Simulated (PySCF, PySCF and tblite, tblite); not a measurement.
**C3H5Cl: conformers and averaged spectra**

Which conformers does C3H5Cl (`C=CCCl`) populate, and what do their averaged NMR parameters look like?

Programs: PySCF 2.14.0 with density-fitted response routines of our own, and tblite 0.8.0. All values are computed, except where a source is named. Atoms count from 0 throughout.

## (1) The starting structure

9 atoms, charge 0, multiplicity 1; geometry from: MMFF94s geometry.

Bonds of the start (Å): C0–C1 1.35, C0–H4 1.08, C0–H5 1.08, C1–C2 1.49, C1–H6 1.09, C2–Cl3 1.77, C2–H7 1.10, C2–H8 1.09.

## (2) GFN2-xTB relaxation, conformer 1

The job: settings as JSON, then the geometry in Å.

```
{"job": {"xc": "GFN2-xTB", "basis": "xTB", "kind": "relax"}, "charge": 0, "multiplicity": 1}
C      1.412100    -0.243700    -0.154800
C      0.274200     0.476400    -0.011500
C     -1.092500    -0.104200    -0.040400
Cl    -1.917100     0.201300     1.497400
H      2.374400     0.240200    -0.104200
H      1.380500    -1.315200    -0.317000
H      0.356200     1.548600     0.154600
H     -1.680700     0.385900    -0.827900
H     -1.093500    -1.183200    -0.221400
```

Launch:

```bash
$ OMP_NUM_THREADS=1 python ens_run.py task.json out
```

This one command runs the whole study; its stages follow in the order run.

What it wrote:

```text
step      E/eV     max force
  0    -366.83435    2.016
  1    -366.85763    1.670
  2    -366.88056    0.267
  3    -366.88308    0.106
  4    -366.88427    0.083
  5    -366.88466    0.067
  6    -366.88538    0.051
  7    -366.88556    0.039
  8    -366.88556    0.039
  9    -366.88563    0.034
 10    -366.88579    0.026
 11    -366.88584    0.028
 12    -366.88602    0.042
 13    -366.88612    0.033
 14    -366.88621    0.028
 15    -366.88629    0.026
 16    -366.88635    0.024
 17    -366.88639    0.017
 18    -366.88641    0.012
 19    -366.88643    0.010
 20    -366.88644    0.013
 21    -366.88646    0.021
 22    -366.88649    0.019
 23    -366.88650    0.011
 24    -366.88652    0.012
 25    -366.88654    0.015
 26    -366.88656    0.023
 27    -366.88659    0.023
 28    -366.88663    0.018
 29    -366.88666    0.026
 30    -366.88672    0.037
 31    -366.88679    0.039
 32    -366.88686    0.030
 33    -366.88691    0.021
 34    -366.88696    0.024
 35    -366.88700    0.028
 36    -366.88705    0.025
 37    -366.88708    0.012
 38    -366.88709    0.008
 39    -366.88710    0.008
 40    -366.88710    0.010
 41    -366.88711    0.011
 42    -366.88712    0.007
 43    -366.88713    0.007
 44    -366.88713    0.007
 45    -366.88714    0.006
 46    -366.88714    0.007
 47    -366.88715    0.005
 48    -366.88715    0.004
```

The energy fell by 0.053 eV, and the atoms moved 0.05 Å (root mean square).

GFN2-xTB relaxation, conformer 2:

The job: settings as JSON, then the geometry in Å.

```
{"job": {"xc": "GFN2-xTB", "basis": "xTB", "kind": "relax"}, "charge": 0, "multiplicity": 1}
C      1.367400    -0.371000    -0.177900
C      0.331100     0.356800     0.295200
C     -1.125400     0.186300     0.055600
Cl    -1.564300    -1.134500    -1.043800
H      2.380600    -0.130100     0.106200
H      1.213900    -1.207900    -0.853800
H      0.581500     1.178500     0.971500
H     -1.643800     0.020600     1.005900
H     -1.527600     1.107300    -0.384100
```

What it wrote:

```text
step      E/eV     max force
  0    -366.79528    2.064
  1    -366.81727    1.587
  2    -366.83838    0.275
  3    -366.84115    0.133
  4    -366.84377    0.129
  5    -366.84507    0.123
  6    -366.84763    0.116
  7    -366.84897    0.112
  8    -366.85022    0.109
  9    -366.85125    0.106
 10    -366.85227    0.085
 11    -366.85311    0.084
 12    -366.85378    0.078
 13    -366.85425    0.055
 14    -366.85452    0.045
 15    -366.85465    0.030
 16    -366.85465    0.030
 17    -366.85470    0.025
 18    -366.85477    0.032
 19    -366.85479    0.023
 20    -366.85480    0.016
 21    -366.85482    0.005
 22    -366.85482    0.005
 23    -366.85483    0.005
 24    -366.85483    0.003
```

Relaxing gained 0.060 eV and moved the atoms by 0.05 Å on average (rms).

## (3) DFT optimisation, start 1: PBE0-D3(BJ)/def2-SVP

The job: settings as JSON, then the geometry in Å.

```
{"job": {"kind": "geom", "xc": "PBE0", "basis": "def2-SVP", "d3": "d3bj", "grid": 1, "maxiter": 40}, "charge": 0, "multiplicity": 1}
C      1.391663    -0.238536    -0.130698
C      0.290281     0.483637    -0.035118
C     -1.080027    -0.092278    -0.072645
Cl    -1.874737     0.146048     1.524305
H      2.368870     0.210412    -0.095180
H      1.359311    -1.308361    -0.256402
H      0.338768     1.555058     0.101986
H     -1.713463     0.415155    -0.800699
H     -1.067104    -1.165140    -0.260726
```

What it wrote:

```text
step      E/eV     max force
  0    -15700.34552   0.6765
  1    -15700.37389   0.2002
  2    -15700.37301   0.1377
  3    -15700.37557   0.0238
```

Run time: 9.4 s. Hardware: 1 thread of Arm Neoverse V1, shared host; peak memory 0.32 GiB.

The energy fell by 0.030 eV, and the atoms moved 0.06 Å (root mean square).

## (4) DFT optimisation, start 2: PBE0-D3(BJ)/def2-SVP

The job: settings as JSON, then the geometry in Å.

```
{"job": {"kind": "geom", "xc": "PBE0", "basis": "def2-SVP", "d3": "d3bj", "grid": 1, "maxiter": 40}, "charge": 0, "multiplicity": 1}
C      1.333239    -0.363186    -0.174921
C      0.355310     0.370186     0.318324
C     -1.105323     0.199836     0.059737
Cl    -1.573363    -1.475018    -0.328120
H      2.362266    -0.165385     0.068305
H      1.144517    -1.188295    -0.839971
H      0.563638     1.196898     0.986412
H     -1.683873     0.491693     0.939603
H     -1.415926     0.816747    -0.786996
```

What it wrote:

```text
step      E/eV     max force
  0    -15700.30504   0.7111
  1    -15700.36105   0.2441
  2    -15700.36346   0.5705
  3    -15700.37727   0.3883
  4    -15700.38256   0.1125
  5    -15700.38458   0.1411
  6    -15700.38538   0.0441
  7    -15700.38555   0.0150
```

Wall time 18 s (1 thread of Arm Neoverse V1, shared host); peak memory 0.33 GiB.

Gain 0.081 eV; displacement 0.25 Å root mean square.

## (5) Shieldings, conformer 1: PBE0/pcSseg-1

The job: settings as JSON, then the geometry in Å.

```
{"job": {"xc": "PBE0", "basis": "pcSseg-1", "kind": "nmr", "pop": true}, "charge": 0, "multiplicity": 1}
C      1.403127    -0.239538    -0.155746
C      0.291199     0.478801    -0.000192
C     -1.081153    -0.093996    -0.045489
Cl    -1.956019     0.196988     1.497752
H      2.390779     0.227847    -0.133100
H      1.367332    -1.322249    -0.312201
H      0.352791     1.559803     0.167633
H     -1.689961     0.377238    -0.830204
H     -1.064533    -1.178899    -0.213630
```

What it wrote:

```text
coarse grid: 7984 points
cycle   1  E = -577.1242058343  dE =  2.609e-01  |g| = 2.754e-01  |ddm| = 2.542e+00
cycle   2  E = -577.1259164724  dE = -1.711e-03  |g| = 2.825e-01  |ddm| = 5.396e-01
cycle   3  E = -577.1451904157  dE = -1.927e-02  |g| = 5.093e-02  |ddm| = 2.663e-01
cycle   4  E = -577.1456920783  dE = -5.017e-04  |g| = 2.692e-02  |ddm| = 5.935e-02
cycle   5  E = -577.1458678593  dE = -1.758e-04  |g| = 6.127e-03  |ddm| = 2.206e-02
cycle   6  E = -577.1458763997  dE = -8.540e-06  |g| = 1.406e-03  |ddm| = 5.249e-03
final grid: 72232 points
cycle   7  E = -577.1691934394  dE = -2.034e-05  |g| = 5.695e-03  |ddm| = 1.552e-02
cycle   8  E = -577.1691903508  dE =  3.089e-06  |g| = 6.441e-03  |ddm| = 9.205e-03
cycle   9  E = -577.1692007353  dE = -1.038e-05  |g| = 1.421e-03  |ddm| = 5.643e-03
cycle  10  E = -577.1692012040  dE = -4.687e-07  |g| = 2.786e-04  |ddm| = 1.231e-03
cycle  11  E = -577.1692012231  dE = -1.907e-08  |g| = 5.525e-05  |ddm| = 2.536e-04
cycle  12  E = -577.1692012238  dE = -7.205e-10  |g| = 1.739e-05  |ddm| = 7.388e-05
converged SCF energy = -577.1692012238

GIAO shielding tensors (ppm)
atom      isotropic    diamagn.    paramagn.     s11        s22        s33       span
  0 C       58.166     254.388    -196.222    -54.481     73.328    155.649    210.130
  1 C       40.055     255.584    -215.529    -82.778     51.465    151.477    234.255
  2 C      132.992     245.559    -112.567    108.785    135.608    154.582     45.797
  3 Cl     828.869    1145.692    -316.823    641.127    759.245   1086.237    445.110
  4 H       25.832      29.064      -3.232     23.146     24.889     29.462      6.315
  5 H       25.744      30.403      -4.659     22.292     25.274     29.665      7.373
  6 H       25.194      30.405      -5.211     22.720     24.563     28.298      5.578
  7 H       27.201      28.237      -1.036     21.985     26.466     33.151     11.165
  8 H       27.612      29.278      -1.666     22.713     26.754     33.369     10.656
```

Wall time 8.4 s (1 thread of Arm Neoverse V1, shared host); peak memory 0.44 GiB.

Key values: HOMO -7.95 eV, LUMO -0.44 eV; dipole 2.10 D.

Orbitals, density, ELF and potential are computed afterwards from the orbital file.

Frontier orbitals at PBE0/pcSseg-1, with the share of their density that lies nearest to each atom:

```tsv
orbital	energy (eV)	lies on
HOMO	-7.95	C0, C1 about 33 % each; Cl3 17 %
LUMO	-0.44	C0, C1 about 26 % each; Cl3 14 %; C2 8 %
```

ELF in a plane through or near 7 of the atoms.

Values, 10 rows by 14 columns:
```
0.00 0.00 0.00 0.00 0.00 0.00 0.00 0.00 0.00 0.00 0.00 0.00 0.00 0.00
0.00 0.00 0.00 0.00 0.00 0.00 0.00 0.00 0.00 0.00 0.00 0.00 0.00 0.00
0.00 0.00 0.00 0.00 0.38 0.64 0.02 0.04 0.78 0.31 0.00 0.00 0.00 0.00
0.00 0.00 0.00 0.12 0.98 1.00 0.33 0.54 1.00 0.93 0.02 0.01 0.00 0.00
0.00 0.00 0.04 0.23 0.68 0.82 0.30 0.31 0.76 0.57 0.12 0.26 0.09 0.00
0.00 0.00 0.76 1.00 0.99 0.25 0.61 0.70 0.55 0.69 0.49 0.63 0.30 0.00
0.00 0.00 0.35 0.98 0.79 0.12 0.83 0.85 0.08 0.19 0.60 0.60 0.20 0.00
0.00 0.00 0.00 0.01 0.00 0.16 0.99 0.99 0.08 0.05 0.26 0.16 0.00 0.00
0.00 0.00 0.00 0.00 0.00 0.01 0.30 0.28 0.00 0.00 0.00 0.00 0.00 0.00
0.00 0.00 0.00 0.00 0.00 0.00 0.00 0.00 0.00 0.00 0.00 0.00 0.00 0.00
```
The map spans 9.9 Å across and 8.4 Å up, centred on the molecule. Atoms in the plane (x, y in Å): C0 (-1.4, 0.2), C1 (-0.3, -0.5), C2 (1.1, 0.2), H4 (-2.4, -0.4), H5 (-1.5, 1.2), H6 (-0.2, -1.6), H8 (1.0, 1.3).

log10 of the density (e/Å³) in the same plane.

Ten even steps from ' ' (-4.0) to '@' (1.3):
```
                                                        
                                                        
                                                        
              ....::::::......::::::::..                
          ....----====----::----====--::::              
          ::--==++++++++======++++++++----::..          
        ..::--++**####**++==++**##****====--::....      
      ..::--==++**####****++**######**++====----::..    
      ::--==++**####%%##******########**++++==----..    
    ..::--++**####@@@@##########%%%%##****++++==--::....
    ..--==++**##%%%%%%%%%%%%############****++====::....
    ..::==++**##########%%@@####************++==--::....
      ::--==++++++++**########**++++++****++++==--::..  
      ..::--========++**######++++====++++====--::..    
        ....::::----==++******++==----====----::::      
              ....::--====++====--::::::::::::..        
                  ..::--------::::..........            
                      ..........                        
                                                        
                                                        
```
The map spans 9.9 Å across and 8.4 Å up, centred on the molecule. Atoms in the plane (x, y in Å): C0 (-1.4, 0.2), C1 (-0.3, -0.5), C2 (1.1, 0.2), H4 (-2.4, -0.4), H5 (-1.5, 1.2), H6 (-0.2, -1.6), H8 (1.0, 1.3).

On the surface of density 0.002 e/bohr³ the electrostatic potential runs from -0.84 V near Cl3 to 1.05 V near H8.

## (6) Single-point energy, conformer 1: PBE0/def2-TZVP

Changed since step 5:

```diff
@@ -1,2 +1,2 @@
-{"job": {"xc": "PBE0", "basis": "pcSseg-1", "kind": "nmr", "pop": true}, "charge": 0, "multiplicity": 1}
+{"job": {"xc": "PBE0", "basis": "def2-TZVP", "kind": "sp"}, "charge": 0, "multiplicity": 1}
 C      1.403127    -0.239538    -0.155746
```

What it wrote:

```text
coarse grid: 7984 points
cycle   1  E = -577.2435087474  dE =  2.521e-01  |g| = 2.910e-01  |ddm| = 2.117e+00
cycle   2  E = -577.2451918646  dE = -1.683e-03  |g| = 2.937e-01  |ddm| = 5.217e-01
cycle   3  E = -577.2661283970  dE = -2.094e-02  |g| = 5.036e-02  |ddm| = 2.578e-01
cycle   4  E = -577.2665008670  dE = -3.725e-04  |g| = 3.320e-02  |ddm| = 5.291e-02
cycle   5  E = -577.2667718252  dE = -2.710e-04  |g| = 6.352e-03  |ddm| = 2.258e-02
cycle   6  E = -577.2667809054  dE = -9.080e-06  |g| = 1.658e-03  |ddm| = 5.393e-03
final grid: 72232 points
cycle   7  E = -577.2603057867  dE = -3.588e-05  |g| = 5.906e-03  |ddm| = 4.107e-02
cycle   8  E = -577.2603024840  dE =  3.303e-06  |g| = 6.695e-03  |ddm| = 9.185e-03
cycle   9  E = -577.2603135471  dE = -1.106e-05  |g| = 1.492e-03  |ddm| = 5.124e-03
cycle  10  E = -577.2603140642  dE = -5.171e-07  |g| = 2.819e-04  |ddm| = 1.048e-03
cycle  11  E = -577.2603140833  dE = -1.911e-08  |g| = 7.852e-05  |ddm| = 2.402e-04
cycle  12  E = -577.2603140847  dE = -1.433e-09  |g| = 1.943e-05  |ddm| = 8.307e-05
cycle  13  E = -577.2603140848  dE = -8.515e-11  |g| = 5.278e-06  |ddm| = 1.740e-05
converged SCF energy = -577.2603140848
```

Run time: 4.8 s. Hardware: 1 thread of Arm Neoverse V1, shared host; peak memory 0.61 GiB.

Key values: HOMO -7.90 eV, LUMO -0.46 eV; dipole 1.93 D.

## (7) Shieldings, conformer 2: PBE0/pcSseg-1

The job: settings as JSON, then the geometry in Å.

```
{"job": {"xc": "PBE0", "basis": "pcSseg-1", "kind": "nmr", "pop": false}, "charge": 0, "multiplicity": 1}
C      1.339051    -0.414881    -0.102706
C      0.357314     0.415760     0.239760
C     -1.109506     0.190069     0.073966
Cl    -1.542501    -1.376551    -0.655992
H      2.384622    -0.146803     0.064064
H      1.122615    -1.384426    -0.558331
H      0.597581     1.384571     0.696086
H     -1.619274     0.242049     1.048763
H     -1.549417     0.973688    -0.563236
```

What it wrote:

```text
coarse grid: 7984 points
cycle   1  E = -577.1202493138  dE =  2.812e-01  |g| = 2.944e-01  |ddm| = 2.576e+00
cycle   2  E = -577.1151758206  dE =  5.073e-03  |g| = 3.386e-01  |ddm| = 6.204e-01
cycle   3  E = -577.1439037015  dE = -2.873e-02  |g| = 7.016e-02  |ddm| = 3.443e-01
cycle   4  E = -577.1450171416  dE = -1.113e-03  |g| = 2.681e-02  |ddm| = 7.191e-02
cycle   5  E = -577.1451928087  dE = -1.757e-04  |g| = 5.028e-03  |ddm| = 2.267e-02
cycle   6  E = -577.1451985308  dE = -5.722e-06  |g| = 1.344e-03  |ddm| = 5.009e-03
final grid: 72232 points
cycle   7  E = -577.1684791802  dE = -1.867e-05  |g| = 5.302e-03  |ddm| = 1.542e-02
cycle   8  E = -577.1684780218  dE =  1.158e-06  |g| = 5.449e-03  |ddm| = 8.316e-03
cycle   9  E = -577.1684855010  dE = -7.479e-06  |g| = 1.103e-03  |ddm| = 4.872e-03
cycle  10  E = -577.1684857688  dE = -2.678e-07  |g| = 3.007e-04  |ddm| = 1.125e-03
cycle  11  E = -577.1684857920  dE = -2.313e-08  |g| = 4.102e-05  |ddm| = 2.569e-04
cycle  12  E = -577.1684857923  dE = -3.745e-10  |g| = 1.586e-05  |ddm| = 5.597e-05
converged SCF energy = -577.1684857923

GIAO shielding tensors (ppm)
atom      isotropic    diamagn.    paramagn.     s11        s22        s33       span
  0 C       60.433     253.931    -193.497    -57.015     66.032    172.284    229.300
  1 C       44.388     256.212    -211.824    -73.580     56.249    150.496    224.076
  2 C      133.206     245.645    -112.440    107.691    131.434    160.492     52.800
  3 Cl     903.152    1146.641    -243.489    802.494    838.756   1068.205    265.711
  4 H       25.628      28.972      -3.344     23.149     24.915     28.821      5.672
  5 H       25.255      30.006      -4.750     22.151     23.252     30.363      8.212
  6 H       25.264      30.567      -5.303     23.328     25.347     27.116      3.788
  7 H       27.237      28.084      -0.847     21.285     26.408     34.019     12.734
  8 H       27.227      28.125      -0.897     21.288     26.392     34.002     12.714
```

Wall time 4.6 s (1 thread of Arm Neoverse V1, shared host); peak memory 0.45 GiB.

Key values: HOMO -7.77 eV, LUMO 0.13 eV; dipole 1.95 D.

## (8) Single-point energy, conformer 2: PBE0/def2-TZVP

Changed since step 7:

```diff
@@ -1,2 +1,2 @@
-{"job": {"xc": "PBE0", "basis": "pcSseg-1", "kind": "nmr", "pop": false}, "charge": 0, "multiplicity": 1}
+{"job": {"xc": "PBE0", "basis": "def2-TZVP", "kind": "sp"}, "charge": 0, "multiplicity": 1}
 C      1.339051    -0.414881    -0.102706
```

What it wrote:

```text
coarse grid: 7984 points
cycle   1  E = -577.2396431011  dE =  2.726e-01  |g| = 3.108e-01  |ddm| = 2.129e+00
cycle   2  E = -577.2340927669  dE =  5.550e-03  |g| = 3.513e-01  |ddm| = 5.988e-01
cycle   3  E = -577.2650538374  dE = -3.096e-02  |g| = 7.109e-02  |ddm| = 3.147e-01
cycle   4  E = -577.2660526193  dE = -9.988e-04  |g| = 3.546e-02  |ddm| = 6.478e-02
cycle   5  E = -577.2663626376  dE = -3.100e-04  |g| = 5.273e-03  |ddm| = 2.300e-02
cycle   6  E = -577.2663690394  dE = -6.402e-06  |g| = 1.382e-03  |ddm| = 5.188e-03
final grid: 72232 points
cycle   7  E = -577.2595124159  dE = -3.139e-05  |g| = 5.634e-03  |ddm| = 3.554e-02
cycle   8  E = -577.2595105980  dE =  1.818e-06  |g| = 5.988e-03  |ddm| = 7.863e-03
cycle   9  E = -577.2595196224  dE = -9.024e-06  |g| = 1.100e-03  |ddm| = 4.302e-03
cycle  10  E = -577.2595198830  dE = -2.605e-07  |g| = 3.160e-04  |ddm| = 9.225e-04
cycle  11  E = -577.2595199078  dE = -2.481e-08  |g| = 6.990e-05  |ddm| = 2.408e-04
cycle  12  E = -577.2595199089  dE = -1.113e-09  |g| = 1.954e-05  |ddm| = 6.646e-05
cycle  13  E = -577.2595199090  dE = -8.731e-11  |g| = 3.883e-06  |ddm| = 1.468e-05
converged SCF energy = -577.2595199090
```

It took 4.7 s on 1 thread of Arm Neoverse V1, shared host; peak memory 0.61 GiB.

In short: HOMO -7.72 eV, LUMO 0.08 eV; dipole 1.85 D.

## (9) Averages: properties at PBE0/pcSseg-1

The job: settings as JSON, then the geometry in Å.

```
{"job": {"study": "conf", "smiles": "C=CCCl", "search": {"seed": 9361, "n_embed": 90, "ff_keep": 14, "window": 4.0, "nmax": 5, "temps": [250, 273.15, 298.15, 323.15, 373.15], "t_ref": 298.15, "order": 0.001, "geom": true}, "level": {"nmr": {"xc": "PBE0", "basis": "pcSseg-1"}, "sp": {"xc": "PBE0", "basis": "def2-TZVP"}}, "kind": "conf"}, "charge": 0, "multiplicity": 1}
C      1.403127    -0.239538    -0.155746
C      0.291199     0.478801    -0.000192
C     -1.081153    -0.093996    -0.045489
Cl    -1.956019     0.196988     1.497752
H      2.390779     0.227847    -0.133100
H      1.367332    -1.322249    -0.312201
H      0.352791     1.559803     0.167633
H     -1.689961     0.377238    -0.830204
H     -1.064533    -1.178899    -0.213630
```

What it wrote:

```text
conformer  sym    E(xTB)   E(DFT)   G(298.15 K)  weight  dipole/D
    1     C1      0.000    0.000    0.000   0.7389    1.933
    2     Cs      0.732    0.385    0.616   0.2611    1.849

mean shielding (ppm) by class
class atoms           250 K   273.15 K   298.15 K   323.15 K   373.15 K
  0 C  0             58.722      58.74     58.758     58.773     58.798
  1 C  1             41.118     41.153     41.186     41.215     41.263
  2 C  2            133.044    133.046    133.048    133.049    133.051
  3 Cl 3            847.093    847.697    848.263    848.758    849.586
  4 H  4             25.782      25.78     25.779     25.778     25.775
  5 H  5             25.624      25.62     25.616     25.613     25.608
  6 H  6             25.211     25.211     25.212     25.212     25.213
  7 H  7,8           27.364     27.362     27.361      27.36     27.358
```

Run time: 24 s. Hardware: 1 thread of Arm Neoverse V1, shared host. This counts the runs that the step sums up.

The search (ETKDG and KDG, MMFF94s, GFN2-xTB) embedded 90 structures, kept 2 distinct ones after the force field and 2 after xTB; 2 were carried on (window 4.0 kcal/mol at the search's own energies). Energies: PBE0/def2-TZVP with D3(BJ).

The conformers at 298 K:

```tsv
no.	group	mirror pair	ΔE xTB	ΔE DFT	ΔG	weight (%)	μ (D)	C0–C1–C2–Cl3 (°)	A, B, C (GHz)
1	C1	yes	0.00	0.00	0.00	73.9	1.93	120	21.85, 2.79, 2.70
2	Cs	no	0.73	0.39	0.62	26.1	1.85	0	13.66, 3.81, 3.04
```

Energies in kcal/mol. ΔG holds xTB vibrations and rotation, symmetry numbers and mirror pairs.

Weights (%) by temperature:

```tsv
no.	250 K	273 K	298 K	323 K	373 K
1	75.5	74.7	73.9	73.2	72.1
2	24.5	25.3	26.1	26.8	27.9
```

Other ways of weighting, at the same temperature:

```tsv
scheme	1	2	mean μ (D)
DFT free energy	74	26	1.91
DFT energy, symmetry counted	79	21	1.92
DFT energy alone	66	34	1.90
xTB energy, symmetry counted	87	13	1.92
xTB free energy	84	16	1.92
lowest conformer only	100	0	1.93
equal weights	50	50	1.89
```

Shifts against references run at the same level (¹H TMS 31.27, ¹³C TMS 184.4, ³⁵Cl HCl 943 ppm of shielding), by class of atoms, at 298 K:

```tsv
atoms	environment	no. 1	no. 2	average
C1	alkene CH	144.4	140.0	143.2
C0	terminal =CH2 carbon	126.2	124.0	125.6
C2	allylic sp3 CH2 bonded to Cl	51.4	51.2	51.4
H6	hydrogen on an alkene CH	6.07	6.00	6.05
H5	hydrogen on a terminal =CH2 carbon	5.52	6.01	5.65
H4	hydrogen on a terminal =CH2 carbon	5.43	5.64	5.49
H7, H8	hydrogen on an allylic sp3 CH2 bonded to Cl	3.86	4.04	3.91
Cl3	chlorine bonded to C	114	40	95
```

Effective distances for nuclear Overhauser effects, ⟨r⁻⁶⟩^(−1/6) over all pairs of two classes (Å): H4···H5 1.87; H4···H6 2.45; H6···H7 2.67; H5···H7 2.80; H5···H6 3.09; H4···H7 3.95.

(Continued in part 2 of 3.)
